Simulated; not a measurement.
Geometry (Å), basis def2-TZVPD:
```xyz
13

C      0.00121     0.02709     0.35198
H      0.00587    -0.08304     1.45078
C     -0.00665     1.48103     0.03758
H     -0.93626     2.03281    -0.01006
H      0.91748     2.04131    -0.01708
C      1.26858    -0.66007    -0.16920
H      1.30800    -0.61547    -1.26009
H      2.16713    -0.17716     0.21971
H      1.29371    -1.71023     0.12827
C     -1.26372    -0.67167    -0.15961
H     -1.31181    -0.62748    -1.25017
H     -1.27697    -1.72201     0.13801
H     -2.16369    -0.19701     0.23611
```

Output of a run of the program:

```
WARN dft: RAYON_NUM_THREADS=4 ignored (pool sized by the plan → 4); use --threads N
Functional definition: PBE-QIDH
integrals: 0.55 GiB planned
1620 factors; integrals over basis functions are off by at most 1.3e-3 eV
mean field: 1.79 GiB planned
mean field evaluation 1: about -4277.4903 eV, gradient 3.0e1 eV
mean field evaluation 2: about -4277.5101 eV, gradient 3.0e1 eV
mean field evaluation 4: about -4282.0550 eV, gradient 2.5e0 eV
mean field evaluation 8: about -4282.1025 eV, gradient 1.0e-1 eV
mean field evaluation 16: about -4282.1026 eV, gradient 2.0e-4 eV
mean field -4282.10263380 eV, -157.3643692788 hartree, gradient 2.8e-6 eV, S^2 0.758553; 0 other end points of the search recorded, 0 dependent functions left out
4 core orbitals not correlated
reference -4282.10264867 eV, -157.3643698252 hartree; 13, 12 occupied and 212, 213 virtual orbitals, 1620 factors
second order -20.19209919 eV of doubles, -0.00000000 eV of singles
Total energy: -4288.83334840 eV, -157.6117184781 hartree
```

**Question.** Write an input that produces this run.

**Answer.** One answer among several that fit: 
Input:
```yaml
crystal:
  periodic: [false, false, false]
  atoms:
    - {symbol: C, position_ang: [0.00120855, 0.02708658, 0.35198259]}
    - {symbol: H, position_ang: [0.00587364, -0.08304392, 1.45078206]}
    - {symbol: C, position_ang: [-0.00664579, 1.48103266, 0.03757694]}
    - {symbol: H, position_ang: [-0.93626071, 2.03281437, -0.01005973]}
    - {symbol: H, position_ang: [0.91748488, 2.04131070, -0.01707847]}
    - {symbol: C, position_ang: [1.26857642, -0.66006722, -0.16919792]}
    - {symbol: H, position_ang: [1.30800293, -0.61547010, -1.26008847]}
    - {symbol: H, position_ang: [2.16712783, -0.17716068, 0.21971490]}
    - {symbol: H, position_ang: [1.29371115, -1.71022549, 0.12827181]}
    - {symbol: C, position_ang: [-1.26371755, -0.67167357, -0.15961002]}
    - {symbol: H, position_ang: [-1.31181055, -0.62747758, -1.25016920]}
    - {symbol: H, position_ang: [-1.27697189, -1.72200779, 0.13800506]}
    - {symbol: H, position_ang: [-2.16368700, -0.19701026, 0.23611246]}
basis:
  gaussian:
    orbitals: def2-TZVPD
hamiltonian:
  xc: {name: PBE-QIDH}
magnetization: {spin_polarized: true, initial_magnetization: 1}
correlation: {electrons: outside_noble_gas}
```
